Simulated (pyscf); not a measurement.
## Four-centre exchange: GeH₂ (SMILES [GeH2]) [singlet] + HCl (SMILES Cl) → Cl–GeH: (SMILES [Cl][GeH]) [singlet] + H₂ (SMILES [H][H])

Gas phase, singlet surface, charge 0. Bonds broken: Ge1–H2, Cl4–H5. Bonds formed: Ge1–Cl4, H2–H5. Single points on ωB97X-D3(BJ)/def2-SVP structures (PySCF, gas phase).

Transition state (Å):

```xyz
5

Ge     0.2548     1.3495    -0.0303
H      1.1264     0.5044    -1.2392
H      0.9321     0.3993     1.0429
Cl    -1.1292    -0.6142    -0.8146
H      0.2674    -0.1983    -1.2291
```

One imaginary mode, 1016i cm⁻¹; descent along it reached the two sides named, in the forms told below.

```tsv
bond	change	reactant side (Å)	saddle	product side
Ge1–H2	breaks	1.595	1.713	2.459
Cl4–H5	breaks	1.287	1.515	3.3
Ge1–Cl4	forms	2.8	2.527	2.192
H2–H5	forms	2.9	1.110	0.767
```

Electronic energies relative to the separated reactants (eV):

| level | barrier | reaction energy | reverse barrier |
|---|---|---|---|
| ωB97X-D3(BJ)/def2-TZVP | -0.14 | -1.23 | 1.09 |
| PBE/def2-TZVP | -0.43 | -1.20 | 0.77 |
| r²SCAN/def2-TZVP | -0.39 | -1.22 | 0.83 |
| B3LYP-D3(BJ)/def2-TZVP | -0.19 | -1.20 | 1.01 |
| PBE0-D3(BJ)/def2-TZVP | -0.30 | -1.15 | 0.84 |
| M06-2X/def2-TZVP | -0.10 | -1.25 | 1.15 |
| ωB97M-D3(BJ)/def2-TZVP | -0.05 | -1.10 | 1.05 |
| HF/def2-TZVP | 0.69 | -0.97 | 1.66 |

With ωB97M-D3(BJ)/def2-TZVP energies and thermal terms (ideal gas, 1 atm, RRHO with modes under 100 cm⁻¹ raised to 100, one conformer, R ln 2 for chiral ones without a mode under 150 cm⁻¹), in eV:

| T (K) | ΔH‡ | ΔG‡ | ΔH | ΔG |
|---|---|---|---|---|
| 298 | -0.06 | 0.33 | -1.11 | -1.08 |
| 600 | -0.07 | 0.74 | -1.09 | -1.05 |
| 900 | -0.07 | 1.14 | -1.07 | -1.03 |
| 1200 | -0.05 | 1.54 | -1.07 | -1.01 |

On the reactant side the descent ends in a bound adduct, 0.40 eV under the separated species and 0.26 eV under the saddle at ωB97X-D3(BJ)/def2-TZVP. At ωB97X-D3(BJ)/def2-TZVP, PBE, r²SCAN, B3LYP-D3(BJ), PBE0-D3(BJ), M06-2X, ωB97M-D3(BJ) the saddle lies under the separated reactants, which points to a path from their complex (located at ωB97X-D3(BJ) alone). One saddle was located; it need not be the lowest between these sides. Elements up to Kr have no core potential and no relativistic terms here.
